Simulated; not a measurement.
Input:

Input:
```yaml
crystal:
  periodic: [false, false, false]
  atoms:
    - {symbol: Pb, position_ang: [0.00000000, 0.00000000, 0.00000000]}
basis:
  gaussian:
    orbitals: def2-TZVPD
hamiltonian:
  xc: {name: SVWN5}
total_charge: 1
magnetization: {spin_polarized: true, initial_magnetization: 1}
scf: {lower_state_search: full}
```

Q: Which total energy does the run end on?

A: -192.30536 Eh (SVWN5/def2-TZVPD). The basis has 56 functions.
